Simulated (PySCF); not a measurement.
**A survey of 17O NMR shifts**

Method: σ from GIAO-PBE0/pcSseg-1, GFN2-xTB geometry, in PySCF (rapidly exchanging positions averaged, no solvent model, relativity neglected, one computed conformer).

Shieldings were converted by a linear fit to measured shifts: 17O: δ = 266.70 − 0.911σ (rms 10.7 ppm, 155 shifts, 12.2 ppm with the 3 outliers that the fit left out vs liquid water, solution or neat liquid). Occasional misses reach two or three times the rms, and more in compound classes unlike the fitted ones.

Problem. Give the 17O shifts of `C[SiH2]/C=C(\Cl)C(=O)C1CC1`, `C#C[C@@H]([SiH3])C(=C=O)C=O`, `C[SiH2]/C=C(/Cl)C=O`, `C=C/C(C=O)=C\C#CC`, `C=C1C=C/C1=C\C(C)=O`, `CC(=O)c1ccccc1`.

Solution. 
| compound | environment | δ (ppm) |
| --- | --- | --- |
| C[SiH2]/C=C(\Cl)C(=O)C1CC1 | ketone oxygen | 482.3 |
| [CH:1]#[C:2][C@@H:3]([SiH3:4])[C:5](=[C:6]=[O:7])[CH:8]=[O:9] | O9: aldehyde oxygen | 542.5 |
| [CH:1]#[C:2][C@@H:3]([SiH3:4])[C:5](=[C:6]=[O:7])[CH:8]=[O:9] | O7: carbonyl oxygen | 351.9 |
| C[SiH2]/C=C(/Cl)C=O | aldehyde oxygen | 568.9 |
| C=C/C(C=O)=C\C#CC | aldehyde oxygen | 560.0 |
| C=C1C=C/C1=C\C(C)=O | ketone oxygen | 542.6 |
| CC(=O)c1ccccc1 | ketone oxygen | 552.1 |

Timing: 6 timed runs behind this (PBE0/pcSseg-1 NMR shielding; inputs of 14 to 21 atoms) needed 20 s to 2.4 min of wall time each (median 41 s), on one thread of various Arm Neoverse and Intel Xeon processors (where recorded). Some hosts were shared with other jobs, which can slow a run.
